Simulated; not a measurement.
Molecular dynamics of ClH₄NSi

Input file:

```yaml
crystal:
  periodic: [false, false, false]
  atoms:
    - { symbol: Si, position_ang: [-0.043219, -0.034799, -0.026553] }
    - { symbol: H, position_ang: [-0.10535, 0.035552, 1.454009] }
    - { symbol: Cl, position_ang: [1.995957, -0.101178, -0.525917] }
    - { symbol: H, position_ang: [-0.591319, 1.17449, -0.688869] }
    - { symbol: "N", position_ang: [-0.968977, -1.391023, -0.534924] }
    - { symbol: H, position_ang: [-0.86121, -2.285278, -0.064151] }
    - { symbol: H, position_ang: [-1.176281, -1.527263, -1.520495] }
basis:
  gaussian: { orbitals: def2-SVP }
hamiltonian:
  xc: b3lyp
md:
  timestep: 0.5
  n_steps: 250
  ensemble: nve
  temperature: 700.0
  initial_velocities: maxwell_boltzmann
  seed: 602571
```

Command:

```bash
$ dft run input.yaml --threads 1 --pin off --max-ram 2048MiB --backend cpu --events-out ev --progress --plain --runs-dir out
```

It starts from a relaxed structure.

Output, in part (one step line in 9, the closing report, with atoms numbered from 0):

```
md step     0: t =     0.00 fs  T =   700.0 K  F+E_penalty+E_count = -21950.83951762 eV  E_kin = 0.452410 eV  conserved = -21950.38710762 eV  (25 SCF iters)
md step     9: t =     4.50 fs  T =   335.8 K  F+E_penalty+E_count = -21950.60248956 eV  E_kin = 0.217053 eV  conserved = -21950.38543657 eV  (25 SCF iters)
md step    18: t =     9.00 fs  T =   283.7 K  F+E_penalty+E_count = -21950.56952347 eV  E_kin = 0.183369 eV  conserved = -21950.38615452 eV  (25 SCF iters)
md step    27: t =    13.50 fs  T =   339.3 K  F+E_penalty+E_count = -21950.60542641 eV  E_kin = 0.219260 eV  conserved = -21950.38616652 eV  (25 SCF iters)
md step    36: t =    18.00 fs  T =   328.1 K  F+E_penalty+E_count = -21950.59712922 eV  E_kin = 0.212032 eV  conserved = -21950.38509770 eV  (25 SCF iters)
md step    45: t =    22.50 fs  T =   531.7 K  F+E_penalty+E_count = -21950.73011136 eV  E_kin = 0.343635 eV  conserved = -21950.38647654 eV  (24 SCF iters)
md step    54: t =    27.00 fs  T =   195.6 K  F+E_penalty+E_count = -21950.51152149 eV  E_kin = 0.126426 eV  conserved = -21950.38509525 eV  (23 SCF iters)
md step    63: t =    31.50 fs  T =   291.2 K  F+E_penalty+E_count = -21950.57426979 eV  E_kin = 0.188223 eV  conserved = -21950.38604715 eV  (26 SCF iters)
md step    72: t =    36.00 fs  T =   372.2 K  F+E_penalty+E_count = -21950.62686444 eV  E_kin = 0.240573 eV  conserved = -21950.38629147 eV  (25 SCF iters)
md step    81: t =    40.50 fs  T =   282.5 K  F+E_penalty+E_count = -21950.56782729 eV  E_kin = 0.182578 eV  conserved = -21950.38524932 eV  (25 SCF iters)
md step    90: t =    45.00 fs  T =   448.7 K  F+E_penalty+E_count = -21950.67667761 eV  E_kin = 0.289992 eV  conserved = -21950.38668562 eV  (25 SCF iters)
md step    99: t =    49.50 fs  T =   272.6 K  F+E_penalty+E_count = -21950.56171862 eV  E_kin = 0.176167 eV  conserved = -21950.38555154 eV  (25 SCF iters)
md step   108: t =    54.00 fs  T =   358.1 K  F+E_penalty+E_count = -21950.61741773 eV  E_kin = 0.231456 eV  conserved = -21950.38596192 eV  (25 SCF iters)
md step   117: t =    58.50 fs  T =   389.7 K  F+E_penalty+E_count = -21950.63815369 eV  E_kin = 0.251858 eV  conserved = -21950.38629557 eV  (25 SCF iters)
md step   126: t =    63.00 fs  T =   242.9 K  F+E_penalty+E_count = -21950.54190122 eV  E_kin = 0.156980 eV  conserved = -21950.38492142 eV  (25 SCF iters)
md step   135: t =    67.50 fs  T =   476.8 K  F+E_penalty+E_count = -21950.69431295 eV  E_kin = 0.308153 eV  conserved = -21950.38616002 eV  (25 SCF iters)
md step   144: t =    72.00 fs  T =   424.8 K  F+E_penalty+E_count = -21950.65990078 eV  E_kin = 0.274548 eV  conserved = -21950.38535277 eV  (25 SCF iters)
md step   153: t =    76.50 fs  T =   312.0 K  F+E_penalty+E_count = -21950.58717546 eV  E_kin = 0.201651 eV  conserved = -21950.38552487 eV  (25 SCF iters)
md step   162: t =    81.00 fs  T =   313.4 K  F+E_penalty+E_count = -21950.58860659 eV  E_kin = 0.202528 eV  conserved = -21950.38607890 eV  (25 SCF iters)
md step   171: t =    85.50 fs  T =   292.1 K  F+E_penalty+E_count = -21950.57378128 eV  E_kin = 0.188797 eV  conserved = -21950.38498421 eV  (23 SCF iters)
md step   180: t =    90.00 fs  T =   572.8 K  F+E_penalty+E_count = -21950.75665914 eV  E_kin = 0.370232 eV  conserved = -21950.38642724 eV  (25 SCF iters)
md step   189: t =    94.50 fs  T =   359.0 K  F+E_penalty+E_count = -21950.61772279 eV  E_kin = 0.232027 eV  conserved = -21950.38569598 eV  (25 SCF iters)
md step   198: t =    99.00 fs  T =   163.1 K  F+E_penalty+E_count = -21950.49077107 eV  E_kin = 0.105413 eV  conserved = -21950.38535822 eV  (25 SCF iters)
md step   207: t =   103.50 fs  T =   368.4 K  F+E_penalty+E_count = -21950.62444904 eV  E_kin = 0.238117 eV  conserved = -21950.38633195 eV  (25 SCF iters)
md step   216: t =   108.00 fs  T =   319.0 K  F+E_penalty+E_count = -21950.59105659 eV  E_kin = 0.206168 eV  conserved = -21950.38488827 eV  (22 SCF iters)
md step   225: t =   112.50 fs  T =   448.2 K  F+E_penalty+E_count = -21950.67580944 eV  E_kin = 0.289675 eV  conserved = -21950.38613398 eV  (25 SCF iters)
md step   234: t =   117.00 fs  T =   220.8 K  F+E_penalty+E_count = -21950.52795034 eV  E_kin = 0.142698 eV  conserved = -21950.38525250 eV  (23 SCF iters)
md step   243: t =   121.50 fs  T =   153.4 K  F+E_penalty+E_count = -21950.48404829 eV  E_kin = 0.099135 eV  conserved = -21950.38491301 eV  (22 SCF iters)
md step   250: t =   125.00 fs  T =   392.0 K  F+E_penalty+E_count = -21950.63929607 eV  E_kin = 0.253358 eV  conserved = -21950.38593827 eV  (26 SCF iters)
Total energy: -21950.63952368 eV, -806.6711238173 hartree
Atom 0 at    -0.048463    -0.065724    -0.033144 Å, force     0.025560     1.298524    -1.076422 eV/Å
Atom 1 at     0.058446     0.021194     1.414167 Å, force    -0.386060    -0.053284     0.585004 eV/Å
Atom 2 at     2.028633    -0.081030    -0.523935 Å, force    -0.532589    -0.047073    -0.164131 eV/Å
Atom 3 at    -0.740050     1.163868    -0.704489 Å, force     0.849010    -0.753771     0.510839 eV/Å
Atom 4 at    -1.027652    -1.373737    -0.527648 Å, force    -0.193106    -0.724885    -1.382518 eV/Å
Atom 5 at    -1.111914    -2.216862     0.013010 Å, force     0.134826    -0.400951     0.511438 eV/Å
Atom 6 at    -1.128381    -1.657857    -1.529371 Å, force     0.102359     0.681441     1.015791 eV/Å
Dipole moment:    -0.377292    -0.348282    -0.022444 e Å
```

The run went to its last step. The conserved energy stayed within 0.38 meV per atom of its start (net change 0.17 meV per atom), so the integration is sound. Over the second half the temperature averaged 0.49 of the 700 K drawn at the start: a run that starts near a minimum puts about half its kinetic energy into the potential. A run of 0.12 ps of so small a system gives no equilibrium averages.

The same pairs are bonded in the first frame and the last. Pairs count as bonded within 1.25 times the sum of covalent radii (0.12 Å more for H–H).

Last frame:

```xyz
7
Properties=species:S:1:pos:R:3
Si -0.049 -0.066 -0.033
H 0.058 0.021 1.414
Cl 2.029 -0.081 -0.524
H -0.740 1.164 -0.705
N -1.028 -1.374 -0.528
H -1.112 -2.217 0.013
H -1.128 -1.658 -1.529
```

The run took 8.1 min on 1 thread of Arm Neoverse V1, on a shared host, peak memory 0.12 GiB.
